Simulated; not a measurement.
Reaction (hydrogenolysis of a C–C bond): `CCCNC` + H₂ → ethylmethylamine + CH₄

Computed with an electronic-structure code on PBE0-D4/def2-TZVP structures; ΔE is electronic, products minus reactants. CBS: MP2 limit from def2 TZ/QZ plus the TZ coupled-cluster correction, frozen cores. This one scheme is used for every species. DFT in def2-TZVPP. One conformer a species, not always the lowest.

**Question.** Is it downhill or uphill in electronic energy at CCSD(T)/CBS, and by how much? (Estimate.)

**Answer.** The calculation gave: Downhill: ΔE = -16.8 kcal/mol.

**Question.** What do these levels give: LC-ωPBE, MP2/def2-SVP, CCSD/def2-SVP, CCSD(T)/def2-SVP, MP2/def2-QZVPP, HF/CBS(def2)? (An estimate is asked.)

**Answer.** The calculation gave: LC-ωPBE -18.5, MP2/def2-SVP -15.8, CCSD/def2-SVP -17.3, CCSD(T)/def2-SVP -16.5, MP2/def2-QZVPP -16.1, HF/CBS(def2) -22.2 kcal/mol.

**Question.** What do rigid-rotor, harmonic-oscillator terms from PBE0-D4/def2-TZVP frequencies (298.15 K, 1 bar) make of the CCSD(T)/CBS value? (An estimate is asked.)

**Answer.** Computed: ΔZPE = +3.7 kcal/mol, ΔH = -13.5 kcal/mol, ΔS = 23 J/(mol·K), ΔG = -15.2 kcal/mol.

Largest T1 diagnostic among the species: 0.009.

In def2-TZVPP, CCSD(T) changes the Hartree–Fock value by +5.3 kcal/mol (the triples alone add +0.9 kcal/mol) and MP2 changes it by +6.1 kcal/mol. Leaving LDA and LC-ωPBE aside and taking each functional with its dispersion term where it has one, the values, not all of them listed here, spread over 3.6 kcal/mol, from B2PLYP to revPBE-D4. LDA lies +2.9 kcal/mol from PBE without D4.

Wall times of runs on species here (2 to 16 atoms): revPBE-D4/def2-TZVPP single point (4 runs), 0.1 to 2.1 s each; CCSD(T)/def2-SVP single point (4 runs), 0.1 to 6 s each; PBE0-D4/def2-TZVP relaxation (4 runs), 0.15 to 18 s each; CCSD(T)/def2-TZVPP single point (4 runs), 0.1 s to 5.9 min each. They ran on 2 to 4 threads of Intel Xeon Platinum 8581C (where recorded). Some hosts were shared with other jobs. The program was a development build.
